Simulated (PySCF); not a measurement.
Input for PySCF:
```python
from pyscf import gto, scf

mol = gto.Mole()
mol.atom = '''
    C     1.18970000    0.18650000    0.13320000
    N    -0.00830000    0.19880000   -0.68070000
    C    -1.20580000   -0.08280000    0.08390000
    H     1.35830000   -0.76830000    0.65570000
    H     1.10620000    0.97390000    0.88260000
    H     2.04980000    0.39670000   -0.49920000
    H     0.08390000   -0.48530000   -1.42740000
    H    -1.17930000   -1.05360000    0.60350000
    H    -2.06480000   -0.06590000   -0.58390000
    H    -1.32970000    0.70000000    0.83240000
'''
mol.basis = '6-31g'
mol.spin = 2
mol.verbose = 4
mol.build()

mf = scf.UHF(mol)
mf.kernel()
```

**Question.** Give the Mulliken (on the basis functions themselves) charges in atom order at the level HF/6-31G (PySCF).

**Answer.** C1 -0.34, N2 -0.04, C3 -0.34, H4 0.20, H5 0.17, H6 0.20, H7 -0.42, H8 0.20, H9 0.20, H10 0.17

**Question.** Give the HOMO energy at the level HF/6-31G.

**Answer.** -1.63 eV

**Question.** What is the computed nuclear repulsion energy (HF/6-31G)?

**Answer.** 84.5250 Eh

**Question.** Predict the dipole moment from HF/6-31G.

**Answer.** 4.01 D

**Question.** Give the <S^2> at the level HF/6-31G.

**Answer.** 2.011

These values belong to a triplet of dimethylamine, an excited state, since the molecule's ground state is a closed-shell singlet. The SCF solution isn't shown to be the lowest triplet. Low triplets of amines are Rydberg-like, and 6-31G has no diffuse functions to describe them, so the charges, dipole moment and HOMO energy hang on this small basis.
